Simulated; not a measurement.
in.yaml

```yaml
crystal:
  periodic: [false, false, false]
  atoms:
    - {symbol: Ge, position_ang: [0.001726, 0.001954, 0.285917]}
    - {symbol: B, position_ang: [0.000893, -0.014189, -1.698793]}
    - {symbol: H, position_ang: [0.048857, 1.300379, 1.116798]}
    - {symbol: H, position_ang: [-0.053920, -1.272951, 1.146600]}
    - {symbol: H, position_ang: [-0.096304, 1.040855, -2.342502]}
    - {symbol: H, position_ang: [-0.032594, -1.056901, -2.305318]}
basis:
  gaussian: {orbitals: 6-31G}
magnetization: {spin_polarized: false, initial_magnetization: 1}
correlation: {method: fic_mrcisd_q, electrons: outside_noble_gas, active_space: {window: {electrons: 40, orbitals: 30}}}
```

```sh
$ dft run in.yaml --threads 1 --pin off --events-out ev --progress --plain --max-ram 2393MiB
```

Problem. One thing in this input was set wrong on purpose, beside settings that are merely unusual. What is the gravest fault, and what does the program do?

Solution. Impossible active window. How the run ends: stopped by an error.
```
504 factors; integrals over basis functions are off by at most 4.3e-4 eV
mean field evaluation 1: about -57196.3394 eV, gradient 1.2e1 eV
mean field evaluation 2: about -57196.3390 eV, gradient 1.2e1 eV
mean field evaluation 4: about -57197.0987 eV, gradient 2.0e0 eV
mean field evaluation 8: about -57197.1227 eV, gradient 2.5e-3 eV
mean field -57197.12268906 eV, -2101.9554892206 hartree, gradient 3.5e-6 eV, S^2 0.750000; 0 other end points of the search recorded, 0 dependent functions left out
reference -57197.12268906 eV, -2101.9554892206 hartree; 21, 20 occupied and 25, 26 virtual orbitals, 504 factors
Error: 40 electrons in 30 orbitals form no window around the highest filled level of the reference
```

Timing: a run of the calculation behind this (6 atoms in its input) lasted 0.48 s of wall time on one thread of AMD EPYC 7R43. The host was shared, so the time is rough. The program was a development build.
